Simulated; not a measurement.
`[BH3-]C#[O+]`. Total charge 0; spin multiplicity 1.

```json
{"atom": "B1", "x (Å)": "0.120", "y (Å)": "-0.501", "z (Å)": "0.164"}
{"atom": "C2", "x (Å)": "-0.216", "y (Å)": "0.901", "z (Å)": "-0.294"}
{"atom": "O3", "x (Å)": "-0.466", "y (Å)": "1.945", "z (Å)": "-0.636"}
{"atom": "H4", "x (Å)": "0.572", "y (Å)": "-0.356", "z (Å)": "1.276"}
{"atom": "H5", "x (Å)": "0.926", "y (Å)": "-0.899", "z (Å)": "-0.645"}
{"atom": "H6", "x (Å)": "-0.935", "y (Å)": "-1.090", "z (Å)": "0.136"}
```

Question: What are the harmonic wavenumbers in cm⁻¹ at PBE0-D4/def2-TZVP (finite differences of forces, unscaled)? (Best estimate.)

Answer: the program gave: 299, 299, 782, 811, 811, 1083, 1101, 1101, 2246, 2467, 2549, 2549.

Question: Is this a minimum?

Answer: Yes, all 12 modes are real.

Question: Give the ideal-gas thermochemistry at 298.15 K and 1 bar (rigid rotor, harmonic oscillator; point group C3v, symmetry number 3).

Answer: Zero-point energy 96.3 kJ/mol; H(298) − E = 109.2 kJ/mol; entropy 249.6 J/(mol·K), of which translation 155.4, rotation 78.9, vibration 15.3; G(298) − E = 34.8 kJ/mol.

Question: Rotational constants (cm⁻¹)?

Answer: 4.07, 0.2972, 0.2972.

Wall times of runs on this molecule (6 atoms): PBE0-D4/def2-TZVP relaxation, 3.9 s; PBE0-D4/def2-TZVP vibrational analysis, 12 s. They ran on 4 threads of Arm Neoverse V2. The hosts were shared with other jobs. The program was a development build.
